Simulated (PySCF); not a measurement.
Gas-phase reaction: 2 AlH2Cl + 5 Cl + AlO + 2 HOCl → 3 AlCl3.H2O

Method: PySCF energies plus ideal-gas RRHO corrections (1 bar). † marks an energy on the PBE0/def2-TZVP geometry and frequencies; other levels use their own. Open shells (unrestricted): Cl (multiplicity 2), AlO (multiplicity 2); the rest are closed-shell singlets. Spin-orbit splitting is ignored; it lowers the true energy and changes the entropy of Cl. Adducts (AlCl3.H2O) have no counterpoise correction, and HF, PBE, BLYP, B3LYP and PBE0 lack dispersion. AlH2Cl, AlCl3.H2O: computed as isolated molecules; such fragments, hydroxides, amides, oligomers or adducts are transient or little studied in the gas.

ωB97M-V/def2-TZVP† gives ΔH°(298 K) = -3126 kJ.

Question: What do PBE/def2-SVP, PBE0/def2-TZVP, PBE/def2-TZVP† give?

Answer: PBE/def2-SVP: -3095 kJ; PBE0/def2-TZVP: -3068 kJ; PBE/def2-TZVP†: -2990 kJ. For scale, ΔH°(298 K) is -3126 kJ at this level, -3105 kJ at ωB97X-V/def2-TZVP†, and runs from -3353 to -2645 kJ over the 14 levels computed.
